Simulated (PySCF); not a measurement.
Delta-SCF ions had no search for a lower state. Excitations are Tamm–Dancoff values on a coarser integration grid. The basis has no diffuse functions, so Rydberg states are missing or too high.

**C5H5N, SMILES `c1ccncc1` (charge 0, multiplicity 1)**

Calculation: PySCF 2.14.0 with PBE-D3(BJ)/def2-TZVP // PBE0-D3(BJ)/def2-TZVP.

```yaml
HOMO: -5.84 eV
dipole_moment: 2.16 D
HOMO–LUMO gap: 4.08 eV
LUMO: -1.76 eV
S1 excitation (TDA): 4.39 eV
S1 oscillator strength: 0.004
T1 excitation (TDA): 3.75 eV
S1–T1 gap (TDA): 0.64 eV
vertical ionisation energy (Delta-SCF): 9.28 eV
adiabatic ionisation energy (no zero-point term): 8.87 eV
hole reorganisation energy (four-point): 0.901 eV
total_energy: -248.0668 Ha
cost: around 4 core-minutes (rough)
```

Bond lengths (Å): C1–C2 1.385, C1–C6 1.385, C1–H7 1.084, C2–C3 1.387, C2–H8 1.083, C3–N4 1.329, C3–H9 1.087, N4–C5 1.329, C5–C6 1.387, C5–H10 1.087, C6–H11 1.083. Angles (°): C2–C1–C6 118.6, C2–C1–H7 120.7, C6–C1–H7 120.7, C1–C2–C3 118.4, C1–C2–H8 121.3, C3–C2–H8 120.3, C2–C3–N4 123.6, C2–C3–H9 120.2, N4–C3–H9 116.1, C3–N4–C5 117.3, N4–C5–C6 123.6, N4–C5–H10 116.1, C6–C5–H10 120.2, C1–C6–C5 118.4, C1–C6–H11 121.3, C5–C6–H11 120.3.
